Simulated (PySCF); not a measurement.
**Cl2 (SMILES ClCl): levels of theory compared**

We compute a comparison of 6 runs (HF/STO-3G, HF/3-21G, HF/6-31G, HF/6-31G*, HF/6-31G**, HF/6-311G**) of Cl2. Input form: a Python script.

The calculation is run with PySCF 2.14.0.

**1. Starting point**

The species is Cl2 (2 atoms), meant as a singlet with charge 0. SMILES: `ClCl`. The coordinates come from a PBE0-D4/def2-TZVP relaxation.

Bond lengths: Cl1–Cl2 1.982 Å.

**2. The energy at HF/STO-3G (run 1)**

input.xyz

```xyz
2
Cl2
Cl     0.845690    -0.281600     0.433600
Cl    -0.845690     0.281600    -0.433600
```

run.py

```python
# ClCl
from pyscf import gto, scf

system = gto.M(
    atom='input.xyz',
    spin=0,
    basis='sto-3g',
    max_memory=1860,
    verbose=3,
)

mf = scf.RHF(system)
mf.conv_tol = 1e-10
mf.kernel()
if not mf.converged:
    mf = mf.newton().run(mf.mo_coeff, mf.mo_occ)

e_final = mf.e_tot
print('E(%s) = %.9f' % ('HF', e_final))
```

Started as:

```sh
$ OMP_NUM_THREADS=1 python run.py
```

Log:

```text
converged SCF energy = -909.111042451863
E(HF) = -909.111042452
```

It took 1 s on 1 thread of Intel Xeon at 2.70GHz, shared host; peak memory 0.1 GiB.

**3. A single-point energy at HF/3-21G (run 2)**

job.py

```python
from pyscf import gto

mol = gto.M(
    atom='''
Cl     1.598122    -0.532147     0.819385
Cl    -1.598122     0.532147    -0.819385
''',
    spin=0,
    max_memory=1860,
    unit='bohr',
    basis='3-21g',
    verbose=3,
    charge=0,
)

mf = mol.RHF()
mf.conv_tol = 1e-10
mf.kernel()
if not mf.converged:
    mf = mf.newton().run(mf.mo_coeff, mf.mo_occ)

e_tot = mf.e_tot
print('E(%s) = %.9f' % ('HF', e_tot))
```

Started as:

```sh
$ OMP_NUM_THREADS=1 python job.py
```

Log:

```text
converged SCF energy = -914.526282406134
E(HF) = -914.526282406
```

It took 1.1 s on 1 thread of Intel Xeon at 2.70GHz, shared host; peak memory 0.12 GiB.

Run 3 isn't shown in full; the table further down has it.

**4. A single-point energy at HF/6-31G(d) (spherical functions) (run 4)**

mol.xyz

```xyz
2
Cl2
Cl     0.845690    -0.281600     0.433600
Cl    -0.845690     0.281600    -0.433600
```

calc.py

```python
from pyscf import gto

mol = gto.M(
    atom='mol.xyz',
    basis='6-31g*',
    max_memory=1860,
    verbose=3,
    charge=0,
    spin=0,
)

calc0 = mol.RHF()
calc0.conv_tol = 1e-10
calc0.kernel()
if not calc0.converged:
    calc0 = calc0.newton().run(calc0.mo_coeff, calc0.mo_occ)

energy = calc0.e_tot
print(f'total energy: {energy:.8f} hartree')
```

Started as:

```sh
$ OMP_NUM_THREADS=1 python calc.py
```

Log:

```text
converged SCF energy = -918.909254618801
total energy: -918.90925462 hartree
```

Wall time 1.4 s (1 thread of Intel Xeon at 2.70GHz, shared host); peak memory 0.12 GiB.

Run 5 isn't shown in full; the table further down has it.

**5. The energy at HF/6-311G(d,p) (run 6)**

calc.py

```python
from pyscf import gto

system = gto.M(
    atom='''
Cl     0.845690    -0.281600     0.433600
Cl    -0.845690     0.281600    -0.433600
''',
    basis='6-311g**',
    max_memory=1860,
    verbose=4,
)

mf = system.RHF()
mf.conv_tol = 1e-10
mf.kernel()
if not mf.converged:
    mf = mf.newton().run(mf.mo_coeff, mf.mo_occ)

energy = mf.e_tot
print('E = %.10f Eh' % energy)
```

Started as:

```sh
$ OMP_NUM_THREADS=1 python calc.py
```

Log:

```text
PySCF version 2.14.0

[... 52 lines left out ...]
converged SCF energy = -918.962040500081
E = -918.9620405001 Eh
```

Wall time 0.86 s (1 thread of Intel Xeon at 2.70GHz, shared host); peak memory 0.12 GiB.

**6. All runs side by side**

| run | level | energy (Eh) | dipole moment (D) | HOMO energy (eV) | LUMO energy (eV) | wall time |
| --- | --- | --- | --- | --- | --- | --- |
| 1 | HF/STO-3G | -909.111042 | 0.00 | -11.06 | 3.70 | 1 s |
| 2 | HF/3-21G | -914.526282 | 0.00 | -12.50 | 0.52 | 1.1 s |
| 3 | HF/6-31G | -918.860868 | 0.00 | -12.46 | 0.53 | 0.93 s |
| 4 | HF/6-31G* (spherical functions) | -918.909255 | 0.00 | -12.18 | 1.00 | 1.4 s |
| 5 | HF/6-31G** (spherical functions) | -918.909255 | 0.00 | -12.18 | 1.00 | 0.87 s |
| 6 | HF/6-311G** | -918.962041 | 0.00 | -12.24 | 0.86 | 0.86 s |

**7. Results**

```
            quantity          value
 run 6: total energy  -918.96204 Eh
run 6: dipole moment         0.00 D
  run 6: HOMO energy      -12.24 eV
  run 6: LUMO energy        0.86 eV
run 6: HOMO–LUMO gap       13.10 eV
```

The HOMO–LUMO gap runs from 12.99 eV (HF/6-31G) to 14.76 eV (HF/STO-3G). In run 1 the basis is minimal, so the values are rough. All runs together took 6.2 s, the longest 1.4 s.
